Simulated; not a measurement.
Pulling on the Na1–Cl2 bond in NaCl (multiplicity 1 held). Energies count from the point at 2.363 Å.


R- and RO- levels are restricted; in cc, def2 and unpolarised 6-31G sets they are followed outwards from rest.

Cores are frozen in the correlated methods.

Codes used: unnamed code (Gaussian basis) for Hartree–Fock, density functionals and correlated methods. Values without a source in brackets are computed.

Energies in eV.

```
R (Å)  R-HF/def2-SVPD  R-SCS-MP2/def2-SVPD  R-CCSDT/def2-SVPD  R-CCSDT(Q)/def2-SVPD
-----  --------------  -------------------  -----------------  --------------------
1.890            1.81                 1.86               1.86                  1.86
2.127            0.37                 0.39               0.40                  0.40
2.363            0.00                 0.00               0.00                  0.00
2.599            0.09                 0.06               0.06                  0.06
2.836            0.35                 0.31               0.30                  0.30
3.190            0.83                 0.77               0.76                  0.75
3.544            1.29                 1.22               1.20                  1.20
4.135            1.93                 1.86               1.84                  1.84
4.726            2.42                 2.35               2.34                  2.34
5.435            2.85                 2.80               2.78                  2.78
6.380            3.27                 3.22               3.21                  3.21
7.561            3.63                 3.59               3.58                  3.58
9.452            4.02                 3.97               3.97                  3.96
```

Doubts at one or more of the structures used: a restricted determinant that unrestricted orbitals would lower (R-HF/def2-SVPD, R-SCS-MP2/def2-SVPD, R-CCSDT/def2-SVPD, R-CCSDT(Q)/def2-SVPD).

The program is a quantum-chemistry and plane-wave code.
